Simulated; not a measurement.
A run for the program: R-RI-MP2/aug-cc-pVQZ on CH5N (SMILES CN). Files ending in .json are basis or fitting sets from the Basis Set Exchange.

Input:
```yaml
crystal:
  periodic: [false, false, false]
  atoms:
    - {symbol: C, position_ang: [-0.28242667, 0.21700349, 0.09658969]}
    - {symbol: N, position_ang: [0.80152730, -0.51392106, 0.77009952]}
    - {symbol: H, position_ang: [0.03996410, 1.24075050, -0.09343873]}
    - {symbol: H, position_ang: [-1.14173288, 0.24601657, 0.76498396]}
    - {symbol: H, position_ang: [-0.59079913, -0.23331086, -0.85141625]}
    - {symbol: H, position_ang: [1.62335655, -0.58019736, 0.18075694]}
    - {symbol: H, position_ang: [0.50019348, -1.45764737, 0.98961552]}
basis:
  gaussian:
    orbitals: aug-cc-pVQZ
    fitting: {mean_field: def2-universal-JKFIT, correlation: aug-cc-pVQZ-RIFIT.json}
magnetization: {spin_polarized: false}
correlation: {method: mp2, electrons: outside_noble_gas}
scf: {lower_state_search: off}
```

The head of its log:

```
WARN dft: RAYON_NUM_THREADS=1 ignored (pool sized by the plan → 1); use --threads N
Functional definition: HF
these checks for a lower state are left out or cut short: stability, starts, cluster_reference, orbital_swaps, neighbouring_geometries, increment
integrals: 0.42 GiB planned
242 factors; integrals over basis functions are off by at most 3.9e0 eV
mean field: 0.66 GiB planned
mean field evaluation 1: about -2589.7459 eV, gradient 3.3e1 eV
mean field evaluation 2: about -2591.5889 eV, gradient 1.7e1 eV
mean field evaluation 4: about -2592.1878 eV, gradient 6.1e-1 eV
mean field -2592.18921743 eV, -95.2611966916 hartree, gradient 6.5e-7 eV, S^2 0.000000; 0 other end points of the search recorded, 0 dependent functions left out
2 core orbitals not correlated
736 factors; their error is unknown
reference -2592.18921743 eV, -95.2611966916 hartree; 7, 7 occupied and 381, 381 virtual orbitals, 736 factors
```

What total energy does the run end on?

-95.6956 hartree.
